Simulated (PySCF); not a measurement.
**doublet C2HF+: levels of theory compared**

We compute a comparison of 6 runs (U-r2SCAN/STO-6G, U-wB97X-V/STO-6G, UB2PLYP/STO-6G, ROCCSD(T)/STO-6G, UCCSD(T)/STO-6G, FCI/STO-6G) of doublet C2HF+. 

Program for the calculation: PySCF 2.14.0.

9 further runs of the same task are left out: 2 that didn't finish, 7 set aside as unsound or not needed.

### 1 The structure to begin with

The species is C2HF+ (4 atoms), meant as a doublet with charge +1. As SMILES of the parent species, `C#CF`. The shape is that of a PBE0-D4/def2-TZVP optimisation. That shape belongs to the parent species and isn't relaxed for this state.

Bond lengths: C1–C2 1.192 Å, C2–F3 1.270 Å, C1–H4 1.063 Å. Angles: C1–C2–F3 180.0°, C2–C1–H4 180.0°.

### 2 A single-point energy at U-r2SCAN/STO-6G (run 1)

The input, input.py:

```python
from pyscf import gto, dft

mol = gto.M(
    atom='C -0.361030 0.453110 -0.290220; C 0.303270 -0.380840 0.243810; F 1.010600 -1.269010 0.812300; H -0.952830 1.196740 -0.765890',
    verbose=4,
    charge=1,
    basis='sto-6g',
    spin=1,
    max_memory=1860,
)

myscf = dft.UKS(mol)
myscf.xc = 'r2scan'
myscf.conv_tol = 1e-10
myscf.grids.level = 5
myscf.kernel()
if not myscf.converged:
    myscf = myscf.newton().run(myscf.mo_coeff, myscf.mo_occ)

etot = myscf.e_tot
print('E = %.10f Eh' % etot)
```

Command:

```sh
$ OMP_NUM_THREADS=1 python input.py
```

Standard output:

```text
PySCF version 2.14.0

[... 55 lines left out ...]
WARN: beta  nocc = 10  HOMO -0.269202719667969 >= LUMO -0.269202401722572
[... 42 lines left out ...]
converged SCF energy = -175.412335738532  <S^2> = 0.75276089  2S+1 = 2.002759
E = -175.4123357385 Eh
```

Wall time 6 s (1 thread of Arm Neoverse V1, shared host); peak memory 0.2 GiB.

### 3 A single-point energy at U-wB97X-V/STO-6G (run 2)

The input, job.py:

```python
from pyscf import gto, dft

system = gto.Mole()
system.atom = '''
C     -0.682248     0.856254    -0.548436
C      0.573097    -0.719683     0.460734
F      1.909757    -2.398081     1.535025
H     -1.800588     2.261511    -1.447322
'''
system.max_memory = 1860
system.unit = 'bohr'
system.spin = 1
system.basis = 'sto-6g'
system.verbose = 4
system.charge = 1
system.build()

mf = dft.UKS(system, xc='wb97x-v')
mf.nlcgrids.level = 1
mf.grids.level = 5
mf.conv_tol = 1e-10
mf.kernel()
if not mf.converged:
    mf = mf.newton().run(mf.mo_coeff, mf.mo_occ)

e_final = mf.e_tot
print(f'total energy: {e_final:.8f} hartree')
```

Command:

```sh
$ OMP_NUM_THREADS=1 python job.py
```

Standard output:

```text
PySCF version 2.14.0

[... 63 lines left out ...]
WARN: beta  nocc = 10  HOMO -0.245597105315495 >= LUMO -0.245597070350676
[... 1 line left out ...]
WARN: HOMO -0.245597070350675 >= LUMO -0.245597070350676
[... 50 lines left out ...]
converged SCF energy = -175.429066084678  <S^2> = 0.75476994  2S+1 = 2.0047643
total energy: -175.42906608 hartree
```

It took 21 s on 1 thread of Arm Neoverse V1, shared host; peak memory 0.19 GiB.

### 4 A single-point energy at UB2PLYP/STO-6G (run 3)

The input, run.py:

```python
from pyscf import gto, dft, mp

molecule = gto.Mole()
molecule.atom = [
    ('C', (-0.361030, 0.453110, -0.290220)),
    ('C', (0.303270, -0.380840, 0.243810)),
    ('F', (1.010600, -1.269010, 0.812300)),
    ('H', (-0.952830, 1.196740, -0.765890)),
]
molecule.verbose = 3
molecule.basis = 'sto-6g'
molecule.charge = 1
molecule.max_memory = 1860
molecule.spin = 1
molecule.build()

mf = dft.UKS(molecule, xc='0.53*HF + 0.47*B88, 0.73*LYP')
mf.conv_tol = 1e-10
mf.grids.level = 5
mf.kernel()
if not mf.converged:
    mf = mf.newton().run(mf.mo_coeff, mf.mo_occ)

pt = mp.MP2(mf, frozen=3).run()
e_tot = mf.e_tot + 0.27 * pt.e_corr
print('PT2 part  %.8f' % (0.27 * pt.e_corr))
print('E = %.10f Eh' % e_tot)
```

Command:

```sh
$ OMP_NUM_THREADS=1 python run.py
```

Standard output:

```text
converged SCF energy = -175.196641917499  <S^2> = 0.75682858  2S+1 = 2.006817
E(UMP2) = -175.393717772181  E_corr = -0.197075854681549
E(SCS-UMP2) = -175.391930144246  E_corr = -0.195288226746493
PT2 part  -0.05321048
E = -175.2498523983 Eh
```

Run time: 5.1 s. Hardware: 1 thread of Arm Neoverse V1, shared host; peak memory 0.19 GiB.

Runs 4 to 5 aren't shown in full; the table further down has their settings and results.

### 5 The energy at FCI/STO-6G (run 6)

The input, run.py:

```python
from pyscf import gto, mcscf

molecule = gto.M(
    atom='''
C     -0.682248     0.856254    -0.548436
C      0.573097    -0.719683     0.460734
F      1.909757    -2.398081     1.535025
H     -1.800588     2.261511    -1.447322
''',
    unit='bohr',
    max_memory=1860,
    spin=1,
    verbose=4,
    charge=1,
    basis='sto-6g',
)

myscf = molecule.ROHF()
myscf.conv_tol = 1e-10
myscf.kernel()
if not myscf.converged:
    myscf = myscf.newton().run(myscf.mo_coeff, myscf.mo_occ)

cas = mcscf.CASCI(myscf, myscf.mo_coeff.shape[-1] - 3, (molecule.nelec[0] - 3, molecule.nelec[1] - 3))  # full CI above the frozen core
cas.fix_spin_(ss=0.75)
cas.kernel()
e_final = cas.e_tot
print('Final energy', e_final)
```

Command:

```sh
$ OMP_NUM_THREADS=1 python run.py
```

Standard output:

```text
PySCF version 2.14.0

[... 62 lines left out ...]
converged SCF energy = -174.64951036025
[... 1 line left out ...]
******** <class 'pyscf.mcscf.casci.CASCI'> ********
CAS (8e+7e, 13o), ncore = 3, nvir = 0
natorb = False
canonicalization = True
sorting_mo_energy = False
******** <class 'pyscf.fci.addons.SpinPenaltyFCISolver'> ********
max. cycles = 200
conv_tol = 1e-08
davidson only = True
linear dependence = 1e-12
level shift = 0.001
max iter space = 12
nroots = 1
pspace_size = 400
spin = None
Density matrix diagonal elements [1.99458255 1.9808702  1.96840463 1.97263163 1.984329   1.93037623
 1.92522356 1.02528742 0.0883431  0.04843628 0.04643554 0.02444124
 0.01063862]
CASCI converged
CASCI E = -174.828336552187  E(CI) = -63.4842207561438  S^2 = 0.7500000
Final energy -174.8283365521868
```

It took 86 s on 1 thread of Arm Neoverse V1, shared host; peak memory 0.6 GiB.

### 6 The series

```csv
run,level,nlc grid,frozen core orbitals,energy (Eh),HOMO energy (eV),LUMO energy (eV),⟨S²⟩,wall time
1,U-r2SCAN/STO-6G,–,–,-175.412336,-15.42,-14.52,0.753,6 s
2,U-wB97X-V/STO-6G,1,–,-175.429066,-19.00,-11.10,0.755,21 s
3,UB2PLYP/STO-6G,–,3,-175.249852,-17.90,-11.68,0.757,5.1 s
4,ROCCSD(T)/STO-6G,–,3,-174.827055,–,–,0.750,1.1 s
5,UCCSD(T)/STO-6G,–,3,-174.827018,-19.99,-8.31,0.776,1.1 s
6,FCI/STO-6G,–,3,-174.828337,–,–,–,86 s
```

### 7 Outcome

| quantity | value |
| --- | --- |
| run 6: total energy | -174.82834 Eh |
| run 6: correlation energy (3 core orbitals frozen) | -178.8 mEh |

**Reading.** Against full CI in this basis: ROCCSD(T) +1.3 mEh; UCCSD(T) +1.3 mEh. Totals of different functionals can't be ranked against each other. In runs 1, 2, 3, 4, 5, 6 the basis is minimal, so the values are rough. All runs together took 2 min, the longest 86 s.
